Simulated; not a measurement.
Cost and result for the atomization energy of `CC1C=N1` (9 atoms, 9 bonds).

```xyz
9

C     0.292   -0.765   -0.754
C    -0.001    0.548   -0.093
C    -0.575    0.658    1.226
N     0.657    0.853    1.250
H     1.233   -0.720   -1.309
H     0.371   -1.565   -0.015
H    -0.499   -1.031   -1.461
H    -0.073    1.404   -0.762
H    -1.406    0.615    1.920
```

Total charge 0; spin multiplicity 1. All single points use the PBE0-D4/def2-TZVP geometry. Program: an electronic-structure code. All runs use 2 threads of an Arm Neoverse V1 on a shared host. Times are those of one run each, without the atoms' runs, and a repeat can differ threefold. Electronic energies, without spin–orbit coupling; frozen cores. CCSD(T)/CBS adds CCSD(T) − MP2 in def2-TZVPP to the MP2 limit, and its time is that of the two runs behind it. T1 = 0.011. B3LYP takes the VWN-RPA correlation (the form of Gaussian; ORCA's B3LYP/G).

CCSD(T)/CBS is a level of theory with its own doubt, some kJ/mol a heavy atom from the limit and from the frozen cores, so smaller differences don't rank the functionals.

```json
{"level": "LDA (SPW92)/def2-TZVPP", "functions": "194", "wall time": "1.1 s", "atomization (kJ/mol)": "4196.0", "difference from CCSD(T)/CBS": "582.0", "per bond": "64.7"}
{"level": "BLYP-D4/def2-TZVPP", "functions": "194", "wall time": "1.9 s", "atomization (kJ/mol)": "3645.3", "difference from CCSD(T)/CBS": "31.3", "per bond": "3.5"}
{"level": "revPBE-D4/def2-TZVPP", "functions": "194", "wall time": "1.9 s", "atomization (kJ/mol)": "3657.7", "difference from CCSD(T)/CBS": "43.7", "per bond": "4.9"}
{"level": "CCSD(T)/def2-SVP", "functions": "81", "wall time": "2.6 s", "atomization (kJ/mol)": "3456.3", "difference from CCSD(T)/CBS": "-157.7", "per bond": "-17.5"}
{"level": "CAM-B3LYP-D4/def2-TZVPP", "functions": "194", "wall time": "2.9 s", "atomization (kJ/mol)": "3640.6", "difference from CCSD(T)/CBS": "26.6", "per bond": "2.9"}
{"level": "B3LYP-D4/def2-TZVPP (with forces)", "functions": "194", "wall time": "3.2 s", "atomization (kJ/mol)": "3632.1", "difference from CCSD(T)/CBS": "18.1", "per bond": "2.0"}
{"level": "B2PLYP/def2-TZVPP", "functions": "194", "wall time": "4.5 s", "atomization (kJ/mol)": "3595.8", "difference from CCSD(T)/CBS": "-18.2", "per bond": "-2.0"}
{"level": "PBE-QIDH/def2-TZVPP", "functions": "194", "wall time": "4.6 s", "atomization (kJ/mol)": "3611.9", "difference from CCSD(T)/CBS": "-2.1", "per bond": "-0.2"}
{"level": "ωB97X-V/def2-TZVPP", "functions": "194", "wall time": "7.5 s", "atomization (kJ/mol)": "3635.4", "difference from CCSD(T)/CBS": "21.4", "per bond": "2.4"}
{"level": "ωB97M-V/def2-TZVPP (with forces)", "functions": "194", "wall time": "9.5 s", "atomization (kJ/mol)": "3638.8", "difference from CCSD(T)/CBS": "24.8", "per bond": "2.8"}
{"level": "MP2/def2-QZVPP", "functions": "378", "wall time": "19 s", "atomization (kJ/mol)": "3647.7", "difference from CCSD(T)/CBS": "33.7", "per bond": "3.7"}
{"level": "CCSD(T)/def2-TZVPP", "functions": "194", "wall time": "57 s", "atomization (kJ/mol)": "3519.0", "difference from CCSD(T)/CBS": "-95.0", "per bond": "-10.6"}
{"level": "CCSD(T)/CBS(def2)", "functions": "–", "wall time": "76 s", "atomization (kJ/mol)": "3614.0", "difference from CCSD(T)/CBS": "0.0", "per bond": "0.0"}
```

From BLYP to BHLYP (50 % exact exchange), in def2-TZVPP and without D4, the atomization energy moves by −134.9 kJ/mol: exact exchange takes away binding that semilocal exchange gives to molecules. At CCSD(T), def2-SVP lies −157.7 kJ/mol from the extrapolated value and def2-TZVPP −95.0 kJ/mol: correlation converges slowly with the basis, and small sets miss more of it in the bonded molecule than in its fragments. Leaving LDA and LC-ωPBE aside and taking each functional with its dispersion term where it has one, the values, not all of them listed here, spread over 259.9 kJ/mol, from BHLYP-D4 to PBE-D4. LDA lies +454.7 kJ/mol from PBE without D4, its usual overbinding.
